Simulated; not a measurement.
Relaxation of H3Si (intended: SMILES [SiH3]; every atom displaced at random, sigma 0.10 A; pre-relaxed with frozen-core CCSD(T)/cc-pVDZ). Method: frozen-core full CI/cc-pVDZ, unrestricted as run.

Input:
```yaml
crystal:
  periodic: [false, false, false]
  atoms:
    - { symbol: Si, position_ang: [0.006697, -0.040372, 0.337983] }
    - { symbol: H, position_ang: [-0.647398, 1.270142, 0.050055] }
    - { symbol: H, position_ang: [1.417536, -0.057435, -0.149159] }
    - { symbol: H, position_ang: [-0.776834, -1.172435, -0.238878] }
basis:
  gaussian: { orbitals: cc-pVDZ }
correlation:
  method: fci
scf:
  omitted_lower_state_checks: [cluster_reference, increment]
magnetization:
  spin_polarized: true
  initial_magnetization: 1
relax:
  f_tol: 0.004
  max_steps: 150
  escape_saddle: false
```

Output:

```
[...]
these checks for a lower state are left out or cut short: cluster_reference, increment
integrals: 0.01 GiB planned
654 factors; integrals over basis functions are off by at most 5.7e-8 eV
mean field: 0.07 GiB planned
mean field evaluation 1: about -7907.6954 eV, gradient 6.8e0 eV
mean field evaluation 2: about -7907.6959 eV, gradient 6.8e0 eV
mean field evaluation 4: about -7908.3036 eV, gradient 5.2e-1 eV
mean field evaluation 8: about -7908.3096 eV, gradient 3.2e-3 eV
mean field -7908.30957989 eV, -290.6250166161 hartree, gradient 5.3e-6 eV, S^2 0.754316; 0 other end points of the search recorded, 0 dependent functions left out
5 core orbitals not correlated
reference -7908.26944037 eV, -290.6235415159 hartree; 4, 3 occupied and 24, 25 virtual orbitals, 654 factors
configuration interaction: 9.21 GiB planned
state -7911.68323569 eV, -290.7489961803 hartree
the calculation of the forces begins
mean field evaluation 16: about -7908.2694 eV, gradient 1.9e-1 eV
WARN: the results are in doubt because no further state could be solved, so the last level may have more members
relax step   1: F+E_penalty+E_count = -7911.68323569 eV  Δ(F+E_penalty+E_count) = +0.000e0 eV  max|allowed force component| = 1.019e-2 eV/Å  Δτ_max = 0.0000 Å  (29 SCF iters, accepted)
these checks for a lower state are left out or cut short: starts, cluster_reference, orbital_swaps, neighbouring_geometries, increment
integrals: 0.01 GiB planned
654 factors; integrals over basis functions are off by at most 5.7e-8 eV
mean field: 0.07 GiB planned
mean field -7908.30940675 eV, -290.6250102533 hartree, gradient 4.5e-6 eV, S^2 0.754316; 0 other end points of the search recorded, 0 dependent functions left out
5 core orbitals not correlated
reference -7908.26926300 eV, -290.6235349977 hartree; 4, 3 occupied and 24, 25 virtual orbitals, 654 factors
configuration interaction: 9.21 GiB planned
state -7911.68324359 eV, -290.7489964705 hartree
the calculation of the forces begins
WARN: the results are in doubt because no further state could be solved, so the last level may have more members
relax step   2: F+E_penalty+E_count = -7911.68324359 eV  Δ(F+E_penalty+E_count) = -7.897e-6 eV  max|allowed force component| = 3.162e-3 eV/Å  Δτ_max = 0.0005 Å  (18 SCF iters, accepted)
these checks for a lower state are left out or cut short: cluster_reference, increment
integrals: 0.01 GiB planned
654 factors; integrals over basis functions are off by at most 5.7e-8 eV
mean field: 0.07 GiB planned
mean field evaluation 32: about -7908.3094 eV, gradient 4.5e-6 eV
mean field -7908.30940675 eV, -290.6250102533 hartree, gradient 4.5e-6 eV, S^2 0.754316; 1 other end points of the search recorded, 0 dependent functions left out
5 core orbitals not correlated
reference -7908.26926300 eV, -290.6235349977 hartree; 4, 3 occupied and 24, 25 virtual orbitals, 654 factors
configuration interaction: 9.21 GiB planned
state -7911.68324359 eV, -290.7489964705 hartree
the calculation of the forces begins
WARN: the results are in doubt because no further state could be solved, so the last level may have more members
Total energy: -7911.68324359 eV, -290.7489964705 hartree
Atom 0 at     0.006680    -0.040349     0.337937 Å, force    -0.000175    -0.000469     0.003162 eV/Å
Atom 1 at    -0.647634     1.270560     0.050131 Å, force    -0.000952     0.001976    -0.000811 eV/Å
Atom 2 at     1.418008    -0.057499    -0.149163 Å, force     0.002261     0.000049    -0.001160 eV/Å
Atom 3 at    -0.777054    -1.172811    -0.238904 Å, force    -0.001134    -0.001557    -0.001191 eV/Å
Dipole moment:     0.000475    -0.002838     0.023817 e Å
In doubt: no further state could be solved, so the last level may have more members
Checks for a lower state left out: cluster_reference, increment
```

Vibrations at the relaxed geometry, end of the output:

```
reference -7908.26922343 eV, -290.6235335435 hartree; 4, 3 occupied and 24, 25 virtual orbitals, 652 factors
configuration interaction: 9.21 GiB planned
state -7911.68323658 eV, -290.7489962129 hartree
the calculation of the forces begins
WARN: the results are in doubt because no further state could be solved, so the last level may have more members
Total energy: -7911.68324359 eV, -290.7489964705 hartree
Atom 0 at     0.006680    -0.040349     0.337937 Å, force    -0.000173    -0.000470     0.003162 eV/Å
Atom 1 at    -0.647634     1.270560     0.050131 Å, force    -0.000953     0.001977    -0.000811 eV/Å
Atom 2 at     1.418008    -0.057499    -0.149164 Å, force     0.002260     0.000050    -0.001160 eV/Å
Atom 3 at    -0.777054    -1.172811    -0.238904 Å, force    -0.001134    -0.001556    -0.001191 eV/Å
Dipole moment:     0.000475    -0.002838     0.023817 e Å
Vibrations: 773.15 932.38 932.38 2204.96 2241.91 2241.96 cm⁻¹, zero-point energy 0.578184 eV
In doubt: no further state could be solved, so the last level may have more members
Checks for a lower state left out: cluster_reference, increment
```

Outcome: the intended bonds are there; minimum. Full CI is exact only within this basis and frozen core, and gives the lowest state of the symmetry of its starting determinant. A doubt stands on this point (open level). Bonds are judged by distance (1.2 times the sum of covalent radii, 1.32 for bridging hydrogen, 1.5 where pieces are held stiffly; atoms across a flat four-ring of two O, N, S or halogen bridges, and doubly bridged s-block atoms, are not joined).
